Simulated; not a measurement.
Input for the program: R-BHLYP/def2-TZVPPD on C2H6 (SMILES CC) with ghost functions. Files ending in .json are basis or fitting sets from the Basis Set Exchange.

Input:
```yaml
crystal:
  periodic: [false, false, false]
  atoms:
    - {symbol: C, position_ang: [0.87883875, 0.08670683, 0.45526027]}
    - {symbol: C, position_ang: [-0.51024346, 0.68180204, 0.24485405]}
    - {symbol: H, position_ang: [1.55682397, 0.36663610, -0.35335539]}
    - {symbol: H, position_ang: [0.84171862, -1.00329362, 0.49444022]}
    - {symbol: H, position_ang: [1.32616653, 0.43233309, 1.38938324]}
    - {symbol: H, position_ang: [-0.47748493, 1.77313645, 0.22720046]}
    - {symbol: H, position_ang: [-1.19534105, 0.38359377, 1.04033541]}
    - {symbol: H, position_ang: [-0.94294756, 0.35026877, -0.70095558]}
basis:
  gaussian:
    orbitals: def2-TZVPPD.json
    ghost_atoms:
      - {symbol: C, position_ang: [-0.48925057, 0.85909422, 4.15423255]}
      - {symbol: Si, position_ang: [-0.12538649, -0.97718365, 4.02994808]}
      - {symbol: H, position_ang: [0.02634910, 1.29753349, 5.01060011]}
      - {symbol: H, position_ang: [-1.55936997, 1.03445658, 4.27894447]}
      - {symbol: H, position_ang: [-0.16382341, 1.38592261, 3.25640474]}
      - {symbol: H, position_ang: [1.32715506, -1.21393064, 3.84926965]}
      - {symbol: H, position_ang: [-0.84298239, -1.57973679, 2.88106844]}
      - {symbol: H, position_ang: [-0.56035250, -1.67408621, 5.26549461]}
hamiltonian:
  xc: {name: BHLYP}
scf: {lower_state_search: off}
```

Output:

```
Functional definition: BHLYP
[...]
these checks for a lower state are left out or cut short: stability, starts, cluster_reference, orbital_swaps, neighbouring_geometries, increment
integrals: 0.35 GiB planned
1582 factors; their error is unknown
mean field: 1.80 GiB planned
mean field evaluation 1: about -2166.9946 eV, gradient 4.4e1 eV
mean field evaluation 2: about -2168.0250 eV, gradient 3.8e1 eV
mean field evaluation 4: about -2171.5516 eV, gradient 3.0e-1 eV
mean field evaluation 8: about -2171.5403 eV, gradient 5.0e-1 eV
mean field evaluation 16: about -2171.5406 eV, gradient 4.8e-6 eV
mean field -2171.54057337 eV, -79.8026441484 hartree, gradient 4.8e-6 eV, S^2 0.000000; 0 other end points of the search recorded, 0 dependent functions left out
reference -2171.54073036 eV, -79.8026499175 hartree; 9, 9 occupied and 354, 354 virtual orbitals, 1582 factors
Total energy: -2171.54073036 eV, -79.8026499175 hartree
Checks for a lower state left out: stability, starts, cluster_reference, orbital_swaps, neighbouring_geometries, increment
```

Self-consistency was reached.

Cost: very roughly 5 core-seconds.
